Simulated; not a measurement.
Stretching the C2–F1 bond in CF4 (SMILES FC(F)(F)F) (multiplicity 1 held, fragments rigid). Energies count from the point at 1.326 Å.
Geometry at that point (charge 0, multiplicity 1):
| atom | x (Å) | y (Å) | z (Å) |
|---|---|---|---|
| F | -0.0509 | -1.0357 | -0.8265 |
| C | 0.0000 | 0.0000 | 0.0000 |
| F | -0.1366 | 1.1238 | -0.6906 |
| F | -0.9800 | -0.0948 | 0.8883 |
| F | 1.1674 | 0.0067 | 0.6288 |

Signs of static correlation in cc-pVDZ, from runs.

| R (Å) | T1 of restricted CCSD | ⟨S²⟩ of UHF | largest double amplitude of restricted CCSD |
|---|---|---|---|
| 1.061 | 0.009 | 0.000 | 0.020 |
| 1.193 | 0.010 | 0.000 | 0.021 |
| 1.326 | 0.011 | 0.000 | 0.020 |
| 1.459 | 0.012 | 0.000 | 0.048 |
| 1.591 | 0.012 | 0.000 | 0.079 |
| 1.790 | 0.014 | 0.177 | 0.130 |
| 1.989 | 0.017 | (withheld) | 0.183 |
| 2.321 | (withheld) | 0.906 | 0.289 |
| 2.652 | 0.043 | 0.976 | 0.431 |
| 3.050 | 0.061 | 1.006 | 0.622 |
| 3.580 | 0.074 | 1.006 | 0.810 |
| 4.243 | 0.078 | 1.006 | 0.906 |

**Question.** Some entries are withheld; supply them.

**Answer.** 
- 1.989, ⟨S²⟩ of UHF: 0.650
- 2.321, T1 of restricted CCSD: 0.027

Doubts at one or more of the structures used: a restricted determinant that unrestricted orbitals would lower (R-CCSD(T)/cc-pVDZ); other coupled-cluster roots lie near (R-CCSD(T)/cc-pVDZ); T1 above 0.05 (R-CCSD(T)/cc-pVDZ, U-CCSD(T)/cc-pVDZ); a spin-contaminated determinant (U-CCSD(T)/cc-pVDZ).
